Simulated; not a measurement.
`NC(N)(F)F` + NH₃ → `NC(N)(N)F` + H–F  (substitution at a C–F bond)

Calculated with an electronic-structure code (gas phase, PBE0-D4/def2-TZVP geometries, no zero-point term in ΔE). CBS: MP2 limit from def2 TZ/QZ plus the TZ coupled-cluster correction, frozen cores. This one scheme is used for every species. Functionals use def2-TZVPP. One conformer a species, not always the lowest.

`NC(N)(F)F`:

Cartesian coordinates in Å:
```
N 0.623 -0.858 -0.641
C -0.274 -0.138 0.161
N 0.083 1.216 0.224
F -1.579 -0.194 -0.268
F -0.316 -0.765 1.385
H 0.643 -0.483 -1.578
H 0.393 -1.842 -0.651
H 1.014 1.321 0.601
H -0.587 1.744 0.765
```

NH₃:

Z-matrix (Å, degrees):
```
N
H 1 1.013
H 1 1.013 2 107.1
H 1 1.013 2 107.1 3 -114.5
```

`NC(N)(N)F`:

```xyz
11

N    -0.418    1.208   -0.475
C     0.218   -0.047   -0.173
N     0.984    0.128    0.996
N    -0.575   -1.236   -0.005
F     0.988   -0.316   -1.312
H    -0.930    1.144   -1.344
H    -1.050    1.465    0.271
H     1.496   -0.713    1.218
H     1.601    0.922    0.903
H    -1.097   -1.436   -0.848
H    -1.217   -1.119    0.768
```

H–F:

Z-matrix (Å, degrees):
```
F
H 1 0.920
```

| species | r2SCAN-D4 energy (Eh) |
| --- | --- |
| `NC(N)(F)F` | -349.71959 |
| NH₃ | -56.54866 |
| `NC(N)(N)F` | -305.81109 |
| H–F | -100.44667 |

**Question.** Work out ΔE.

**Answer.** ΔE = (-305.81109) + (-100.44667) − (-349.71959) − (-56.54866) = 0.01049 Eh = +6.6 kcal/mol. CCSD(T)/CBS gives +2.6 kcal/mol.

Largest T1 diagnostic among the species: 0.011.

At CCSD(T), def2-SVP lies +3.3 kcal/mol from the extrapolated value and def2-TZVPP +1.0 kcal/mol. From BLYP to BHLYP (50 % exact exchange), in def2-TZVPP and without D4, ΔE moves by −0.9 kcal/mol.

Wall-clock times of runs on species here (2 to 11 atoms): PBE0-D4/def2-TZVPP single point (4 runs), 0.15 to 1.8 s each; r2SCAN-D4/def2-TZVPP single point (4 runs), 0.5 to 3.3 s each; PBE0-D4/def2-TZVP relaxation (4 runs), 0.76 to 18 s each; CCSD(T)/def2-TZVPP single point (4 runs), 0.25 s to 2 min each. They ran on 2 to 4 threads of AMD EPYC 7R13 or AMD EPYC 9B45 (where recorded). Some hosts were shared with other jobs. The program was a development build.
